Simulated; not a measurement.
## How the bulk modulus of zinc-blende CdS (metastable phase) moves with the method

No measured value is used here.

```tsv
level (code)	value (GPa)	cell (Å³/atom)
LDA	68.0	23.85
PBE	53.4	26.02
PBEsol-D3(BJ)	66.3	24.00
r²SCAN+rVV10	…	25.03
B3LYP (VWN-RPA form)	53.7	26.61
r²SCAN0	63.9	25.15
Hartree–Fock	…	27.52
```

Task: Complete the blanks.

Result: 
- r²SCAN+rVV10, value (GPa): 63.1
- Hartree–Fock, value (GPa): 56.2

Hartree–Fock: the cell is over a tenth larger than the published one: the level's own overestimate, as it leaves out electron correlation. Each level is taken at its own relaxed cell. Cutoffs and k meshes differ between the levels. The program's density-functional and Hartree–Fock values are scalar-relativistic unless marked +SOC, with PAW data made under PBE.
